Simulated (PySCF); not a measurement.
Geometries of 4 isomers of C4H11N, from PBE0-D3(BJ)/def2-SVP geometry optimisation, gas phase (PySCF). One conformer each, no zero-point energy, no frequencies.

Question: Which is lowest in electronic energy at this level?
A.
```xyz
16
angstrom
C      2.370   -0.215    0.050
C      0.933   -0.699   -0.051
C     -0.085    0.336    0.406
C     -1.527   -0.127    0.279
N     -2.443    0.881    0.775
H      2.628    0.056    1.086
H      3.084   -0.985   -0.280
H      2.535    0.680   -0.573
H      0.809   -1.618    0.549
H      0.713   -0.992   -1.093
H      0.098    0.616    1.457
H      0.049    1.264   -0.182
H     -1.709   -0.434   -0.775
H     -1.661   -1.042    0.884
H     -2.385    1.719    0.198
H     -3.406    0.558    0.704
```
B.
```xyz
16
angstrom
C     -0.985    0.651   -1.327
C     -0.392    0.284    0.027
C     -1.062   -0.946    0.625
C      1.122    0.100   -0.079
N      1.728   -0.152    1.213
H     -0.824   -0.160   -2.057
H     -2.071    0.818   -1.255
H     -0.530    1.565   -1.739
H     -0.566    1.135    0.715
H     -0.967   -1.808   -0.058
H     -0.584   -1.221    1.575
H     -2.135   -0.775    0.799
H      1.544    0.980   -0.614
H      1.321   -0.771   -0.729
H      2.712   -0.387    1.113
H      1.688    0.686    1.791
```
C.
```xyz
16
angstrom
C      0.660    1.473   -1.197
C      0.834    0.493   -0.050
N     -0.134   -0.583   -0.045
C     -1.490   -0.143    0.152
C      0.229   -1.630    0.872
H      1.509    2.171   -1.234
H     -0.254    2.077   -1.098
H      0.609    0.933   -2.155
H      1.832    0.031   -0.129
H      0.832    1.048    0.920
H     -2.175   -1.003    0.091
H     -1.654    0.349    1.140
H     -1.790    0.570   -0.630
H      0.239   -1.303    1.938
H     -0.480   -2.469    0.790
H      1.233   -2.015    0.633
```
D.
```xyz
16
angstrom
C     -0.189    0.495   -1.349
C     -0.097   -0.045    0.084
C      0.783   -1.293    0.111
C      0.494    1.025    1.001
N     -1.403   -0.416    0.625
H      0.800    0.768   -1.752
H     -0.827    1.393   -1.386
H     -0.629   -0.260   -2.022
H      0.839   -1.697    1.132
H      1.803   -1.071   -0.239
H      0.369   -2.079   -0.543
H      0.563    0.647    2.031
H     -0.142    1.926    1.011
H      1.497    1.329    0.665
H     -2.024    0.392    0.607
H     -1.837   -1.116    0.025
```

Answer: D. That is `CC(C)(C)N`, 3.3 kcal/mol below the next.

```csv
SMILES,atoms numbered as above,E (Eh),relative (kcal/mol),relative (kJ/mol),dipole (D)
CC(C)(C)N,[CH3:1][C:2]([CH3:3])([CH3:4])[NH2:5],-213.39967,0.0,0.0,1.19
CC(C)CN,[CH3:1][CH:2]([CH3:3])[CH2:4][NH2:5],-213.39439,3.3,13.8,1.37
CCCCN,[CH3:1][CH2:2][CH2:3][CH2:4][NH2:5],-213.39185,4.9,20.5,1.27
CCN(C)C,[CH3:1][CH2:2][N:3]([CH3:4])[CH3:5],-213.37817,13.5,56.4,0.40
```

As drawn, the lowest has an N–H bond, which the highest lacks.

Cost: 4 timed runs behind this (PBE0-D3(BJ)/def2-SVP geometry optimisation; inputs of 16 atoms) took 21 to 56 s of wall time each, on one thread (processor not recorded).
